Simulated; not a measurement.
in.yaml

```yaml
crystal:
  periodic: [false, false, false]
  atoms:
    - {symbol: Ge, position_ang: [0.000000, -0.020787, 0.000000]}
    - {symbol: H, position_ang: [0.000000, 0.749032, -1.334401]}
    - {symbol: H, position_ang: [0.000000, 0.749032, 1.334401]}
basis:
  gaussian: {orbitals: cc-pVDZ}
correlation: {method: sc_nevpt2, electrons: outside_noble_gas, active_space: {window: {electrons: 6, orbitals: 6}, shells: [{species: Ge, l: s, shell: 4}, {species: Ge, l: p, shell: 4}, {species: H, l: s, shell: 1}]}}
```

```sh
$ dft run in.yaml --threads 1 --pin off --events-out ev --progress --plain --max-ram 2393MiB
```

Output:

```
707 factors; integrals over basis functions are off by at most 1.1e-7 eV
mean field evaluation 1: about -56502.1145 eV, gradient 6.9e0 eV
mean field evaluation 2: about -56502.1221 eV, gradient 6.9e0 eV
mean field evaluation 4: about -56502.3933 eV, gradient 4.3e-1 eV
mean field evaluation 8: about -56502.3952 eV, gradient 3.2e-4 eV
mean field -56502.39524288 eV, -2076.4247264769 hartree, gradient 1.1e-6 eV, S^2 0.000000; 0 other end points of the search recorded, 0 dependent functions left out; unrestricted orbitals would lower it
reference -56502.39524288 eV, -2076.4247264769 hartree; 17, 17 occupied and 20, 20 virtual orbitals, 707 factors
state -56503.74288773 eV, -2076.4742515117 hartree
state -56503.74288773 eV, -2076.4742515117 hartree; corrected -56504.91526831 eV, -2076.5173357032 hartree
Total energy: -56504.91526831 eV, -2076.5173357032 hartree
Checks for a lower state left out: starts, orbital_swaps
```

For the same geometry and basis full CI lies 536.4 meV lower.

Ran on 1 thread of Intel Xeon Platinum 8375C, shared host: 0.9 s wall, 0.21 GiB peak host memory.
